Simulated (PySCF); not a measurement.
Structure with atom numbers: `[N:1]#[C:2][CH:3]1[CH2:4][CH2:5]1` (H(Xn): hydrogen on atom n). Ha(C4), Ha(C5) are cis to C2 on the ring; Hb(C4), Hb(C5) are trans to C2 on the ring.

GIAO PBE0/pcSseg-1 shifts (PySCF 2.14.0 with density-fitted response routines, gas phase, non-relativistic, equivalent atoms averaged), each against references optimised in the same way as the molecule (NH3, TMS).

On the GFN2-xTB geometry: N1 290.5, C2 126.7, C4/C5 10.1, C3 -2.8, H(C3) 1.12, Ha(C4)/Ha(C5) 0.94, Hb(C4)/Hb(C5) 0.89 ppm.

**Question.** What changes on the PBE0-D3(BJ)/def2-SVP geometry?

**Answer.** 
| atoms | δ (ppm) | change |
| --- | --- | --- |
| N1 | 296.0 | +5.5 |
| C2 | 126.7 | +0.0 |
| C4/C5 | 9.2 | -0.9 |
| C3 | -2.2 | +0.6 |
| H(C3) | 0.98 | -0.14 |
| Ha(C4)/Ha(C5) | 0.90 | -0.04 |
| Hb(C4)/Hb(C5) | 0.82 | -0.07 |

Bonds between heavy atoms that differ most (equivalent bonds averaged): C2–C3 1.420 → 1.438 Å, N1–C2 1.145 → 1.159 Å. Mean change of bonds to hydrogen: C–H +0.012 Å.

Of two timed runs behind this (PBE0/pcSseg-1 NMR shielding; inputs of 10 atoms), the shorter took 6.5 s of wall time and the longer 6.9 s, on one thread (processor not recorded).
